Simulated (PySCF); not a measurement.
# MgHF (SMILES [F][MgH]): RI-MP2/ccECP-aug-cc-pVDZ (core potential)

Aim: the vertical singlet–triplet gap of MgHF at RI-MP2/ccECP-aug-cc-pVDZ (core potential), from 2 runs. Input form: a Python script.

The results are computed with PySCF 2.14.0.

4 further runs of the same task are left out: 3 that didn't finish, 1 set aside as unsound or not needed.

## (1) Starting point

The species is MgHF (3 atoms), meant as a singlet with charge 0. SMILES: `[F][MgH]`. The coordinates come from a PBE0-D4/def2-TZVP relaxation.

Bond lengths: F1–Mg2 1.756 Å, Mg2–H3 1.687 Å. Angles: F1–Mg2–H3 180.0°.

## (2) The energy at RI-MP2/ccECP-aug-cc-pVDZ (core potential)

The input, input.xyz:

```xyz
3
FHMg
F     -1.378600     0.792200    -0.675100
Mg     0.014500    -0.032400     0.004400
H      1.353200    -0.824800     0.657400
```

The input, input.py:

```python
from pyscf import gto, mp

mol = gto.Mole()
mol.atom = 'input.xyz'
mol.charge = 0
mol.spin = 0
mol.basis = 'ccecp-aug-cc-pvdz'
mol.max_memory = 1860
mol.verbose = 4
mol.ecp = {'F': 'ccecp', 'Mg': 'ccecp', 'H': 'ccecp'}
mol.build()

mf = mol.RHF()
mf.kernel()

pt = mp.MP2(mf).density_fit().run()
etot = pt.e_tot
print('E = %.10f Eh' % etot)
```

On the command line:

```console
$ OMP_NUM_THREADS=1 python input.py
```

The log of the run:

```text
PySCF version 2.14.0

[INPUT] num. atoms = 3
[INPUT] num. electrons = 10
[INPUT] charge = 0
[INPUT] spin (= nelec alpha-beta = 2S) = 0
[INPUT] symmetry False subgroup None
[INPUT] Mole.unit = angstrom
[INPUT] Symbol           X                Y                Z      unit          X                Y                Z       unit  Magmom
[INPUT]  1 F     -1.378600000000   0.792200000000  -0.675100000000 AA   -2.605176435325   1.497041035880  -1.275754106694 Bohr   0.0
[INPUT]  2 Mg     0.014500000000  -0.032400000000   0.004400000000 AA    0.027401028806  -0.061227126436   0.008314794948 Bohr   0.0
[INPUT]  3 H      1.353200000000  -0.824800000000   0.657400000000 AA    2.557177391761  -1.558646107541   1.242305954289 Bohr   0.0

[... 42 lines left out ...]
converged SCF energy = -25.4321379752333
[... 14 lines left out ...]
WARN: Even tempered Gaussians are generated as DF auxbasis for  Mg H F

******** <class 'pyscf.mp.dfmp2.DFRMP2'> ********
nocc = 5, nmo = 53
ETB for Mg: l = 0, exps = 0.067536 * 2^n , n = 0..7
ETB for Mg: l = 1, exps = 0.07700341374250885 * 2^n , n = 0..5
ETB for Mg: l = 2, exps = 0.087798 * 2^n , n = 0..4
ETB for Mg: l = 3, exps = 0.12799582494753492 * 2^n , n = 0..2
ETB for Mg: l = 4, exps = 0.186598 * 2^n , n = 0..1
ETB for H: l = 0, exps = 0.08136 * 2^n , n = 0..9
ETB for H: l = 1, exps = 0.16456454539177023 * 2^n , n = 0..5
ETB for H: l = 2, exps = 0.33286 * 2^n , n = 0..2
ETB for F: l = 0, exps = 0.26844 * 2^n , n = 0..7
ETB for F: l = 1, exps = 0.2050571666633478 * 2^n , n = 0..7
ETB for F: l = 2, exps = 0.15664 * 2^n , n = 0..8
ETB for F: l = 3, exps = 0.46459381588652254 * 2^n , n = 0..5
ETB for F: l = 4, exps = 1.377984 * 2^n , n = 0..1

WARN: Even tempered Gaussians are generated as DF auxbasis for  Mg H F

mem_avail = 1724.88  mem_blk = 0.02  auxlen = 270

E(DFRMP2) = -25.6803823665766  E_corr = -0.248244391343265
E(SCS-DFRMP2) = -25.6779258061728  E_corr = -0.245787830939444
E_corr(same-spin) = -0.0601216600067007
E_corr(oppo-spin) = -0.188122731336564
E = -25.6803823666 Eh
```

Wall time 1.4 s (1 thread of Arm Neoverse V1, shared host); peak memory 0.13 GiB.

## (3) The triplet

The input, geometry.xyz:

```xyz
3
FHMg
F     -1.378600     0.792200    -0.675100
Mg     0.014500    -0.032400     0.004400
H      1.353200    -0.824800     0.657400
```

The input, input.py:

```python
from pyscf import gto, scf, mp

mol = gto.Mole()
mol.atom = 'geometry.xyz'
mol.basis = 'ccecp-aug-cc-pvdz'
mol.verbose = 4
mol.ecp = 'ccecp'
mol.spin = 2
mol.max_memory = 1860
mol.build()

mf = scf.UHF(mol)
mf.kernel()
if not mf.converged:
    mf = mf.newton().run(mf.mo_coeff, mf.mo_occ)

pt = mp.MP2(mf).density_fit().run()
energy = pt.e_tot
print('E(%s) = %.9f' % ('RI-MP2', energy))
```

On the command line:

```console
$ OMP_NUM_THREADS=1 python input.py
```

The log of the run:

```text
PySCF version 2.14.0

[INPUT] num. atoms = 3
[INPUT] num. electrons = 10
[INPUT] charge = 0
[INPUT] spin (= nelec alpha-beta = 2S) = 2
[INPUT] symmetry False subgroup None
[INPUT] Mole.unit = angstrom
[INPUT] Symbol           X                Y                Z      unit          X                Y                Z       unit  Magmom
[INPUT]  1 F     -1.378600000000   0.792200000000  -0.675100000000 AA   -2.605176435325   1.497041035880  -1.275754106694 Bohr   0.0
[INPUT]  2 Mg     0.014500000000  -0.032400000000   0.004400000000 AA    0.027401028806  -0.061227126436   0.008314794948 Bohr   0.0
[INPUT]  3 H      1.353200000000  -0.824800000000   0.657400000000 AA    2.557177391761  -1.558646107541   1.242305954289 Bohr   0.0

nuclear repulsion = 5.92296341803678
number of shells = 21
number of NR pGTOs = 132
number of NR cGTOs = 53
basis = ccecp-aug-cc-pvdz
ecp = ccecp

[... 20 lines left out ...]
WARN: HOMO -0.0406255603905488 >= LUMO -0.388956317481842
[... 46 lines left out ...]
converged SCF energy = -25.2543936836241  <S^2> = 2.0013863  2S+1 = 3.0009241
[... 14 lines left out ...]
WARN: Even tempered Gaussians are generated as DF auxbasis for  Mg H F

******** <class 'pyscf.mp.dfump2.DFUMP2'> ********
nocc = (np.int64(6), np.int64(4)), nmo = (53, 53)
ETB for Mg: l = 0, exps = 0.067536 * 2^n , n = 0..7
ETB for Mg: l = 1, exps = 0.07700341374250885 * 2^n , n = 0..5
ETB for Mg: l = 2, exps = 0.087798 * 2^n , n = 0..4
ETB for Mg: l = 3, exps = 0.12799582494753492 * 2^n , n = 0..2
ETB for Mg: l = 4, exps = 0.186598 * 2^n , n = 0..1
ETB for H: l = 0, exps = 0.08136 * 2^n , n = 0..9
ETB for H: l = 1, exps = 0.16456454539177023 * 2^n , n = 0..5
ETB for H: l = 2, exps = 0.33286 * 2^n , n = 0..2
ETB for F: l = 0, exps = 0.26844 * 2^n , n = 0..7
ETB for F: l = 1, exps = 0.2050571666633478 * 2^n , n = 0..7
ETB for F: l = 2, exps = 0.15664 * 2^n , n = 0..8
ETB for F: l = 3, exps = 0.46459381588652254 * 2^n , n = 0..5
ETB for F: l = 4, exps = 1.377984 * 2^n , n = 0..1

WARN: Even tempered Gaussians are generated as DF auxbasis for  Mg H F

mem_avail = 1725.12  mem_blk = 0.02  auxlen = 270

E(DFUMP2) = -25.4829985988564  E_corr = -0.228604915232278
E(SCS-DFUMP2) = -25.4736362543474  E_corr = -0.219242570723341
E_corr(same-spin) = -0.063557685640838
E_corr(oppo-spin) = -0.16504722959144
E(RI-MP2) = -25.482998599
```

Run time: 1.5 s. Hardware: 1 thread of Arm Neoverse V1, shared host; peak memory 0.13 GiB.

## (4) What came out

Level: RI-MP2/ccECP-aug-cc-pVDZ (core potential).

```
                                                           quantity         value
                                              singlet: total energy  -25.68038 Eh
                      singlet: dipole moment (Hartree–Fock density)        1.53 D
                       singlet: HOMO energy (Hartree–Fock orbitals)     -11.27 eV
                       singlet: LUMO energy (Hartree–Fock orbitals)       1.49 eV
                     singlet: HOMO–LUMO gap (Hartree–Fock orbitals)      12.76 eV
                                        singlet: correlation energy    -248.2 mEh
                                              triplet: total energy  -25.48300 Eh
                      triplet: dipole moment (Hartree–Fock density)        6.69 D
triplet: HOMO energy (Hartree–Fock orbitals) (highest over α and β)      -5.46 eV
 triplet: LUMO energy (Hartree–Fock orbitals) (lowest over α and β)      -2.44 eV
                                        triplet: correlation energy    -228.6 mEh
                         triplet: ⟨S²⟩ of the reference determinant         2.001
                   vertical energy of the triplet above the singlet      5.371 eV
```

At this shape the triplet lies 5.37 eV (518 kJ/mol) above the singlet.
